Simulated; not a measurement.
Input file:

```yaml
crystal:
  periodic: [false, false, false]
  atoms:
    - {symbol: Al, position_ang: [0.000000, -0.111786, 1.121424]}
    - {symbol: N, position_ang: [0.000000, 0.097969, -0.684708]}
    - {symbol: C, position_ang: [0.000000, 0.027668, -1.876852]}
    - {symbol: H, position_ang: [0.000000, 1.301302, 1.860276]}
basis:
  gaussian: {orbitals: cc-pVDZ}
total_charge: 1
magnetization: {spin_polarized: true, initial_magnetization: 4}
correlation: {method: bccd, electrons: outside_noble_gas}
scf: {lower_state_search: off}
```

```sh
$ dft run in.yaml --threads 1 --pin off --events-out ev --progress --plain --max-ram 2393MiB
```

The program prints:

```
these checks for a lower state are left out or cut short: stability, starts, cluster_reference, orbital_swaps, neighbouring_geometries, increment
495 factors; integrals over basis functions are off by at most 1.0e-3 eV
mean field evaluation 1: about -9079.3124 eV, gradient 4.5e1 eV
mean field evaluation 2: about -9079.3186 eV, gradient 4.5e1 eV
mean field evaluation 4: about -9093.2438 eV, gradient 1.1e1 eV
mean field evaluation 8: about -9095.9155 eV, gradient 1.6e0 eV
mean field evaluation 16: about -9096.1503 eV, gradient 3.3e-5 eV
mean field -9096.15030571 eV, -334.2773581425 hartree, gradient 1.4e-6 eV, S^2 6.415729; 0 other end points of the search recorded, 0 dependent functions left out
7 core orbitals not correlated: weight in the atoms' cores, before any rotation towards them, 1.000 or more for the frozen orbitals, at most 0.000 for the correlated occupied ones
reference -9096.15030571 eV, -334.2773581425 hartree; 8, 4 occupied and 36, 40 virtual orbitals, 495 factors
second order -6.31034847 eV of doubles, -0.00000000 eV of singles
cycle   1  -6.63117227 eV  change   -3.2e-1 eV  update   1.1e-1
cycle   2  -7.12279699 eV  change   -4.9e-1 eV  update   6.0e-2
cycle   3  -7.35168661 eV  change   -2.3e-1 eV  update   4.3e-2
cycle   4  -7.26861085 eV  change    8.3e-2 eV  update   2.1e-2
cycle   5  -7.28031946 eV  change   -1.2e-2 eV  update   9.1e-3
cycle   6  -7.27883155 eV  change    1.5e-3 eV  update   4.6e-3
cycle   7  -7.27445448 eV  change    4.4e-3 eV  update   2.3e-3
cycle   8  -7.27653444 eV  change   -2.1e-3 eV  update   1.4e-3
cycle   9  -7.27733369 eV  change   -8.0e-4 eV  update   7.7e-4
cycle  10  -7.27651983 eV  change    8.1e-4 eV  update   3.8e-4
cycle  11  -7.27742646 eV  change   -9.1e-4 eV  update   2.2e-4
cycle  12  -7.27708202 eV  change    3.4e-4 eV  update   1.2e-4
cycle  13  -7.27703033 eV  change    5.2e-5 eV  update   6.5e-5
cycle  14  -7.27697556 eV  change    5.5e-5 eV  update   3.9e-5
cycle  15  -7.27694730 eV  change    2.8e-5 eV  update   2.6e-5
cycle  16  -7.27694109 eV  change    6.2e-6 eV  update   1.7e-5
cycle  17  -7.27695165 eV  change   -1.1e-5 eV  update   1.1e-5
cycle  18  -7.27695965 eV  change   -8.0e-6 eV  update   5.4e-6
Total energy: -9103.42726536 eV, -334.5447814772 hartree
Checks for a lower state left out: stability, starts, cluster_reference, orbital_swaps, neighbouring_geometries, increment
```

Ran on 1 thread of Arm Neoverse V1, shared host: 1.5 s wall, 0.15 GiB peak host memory.
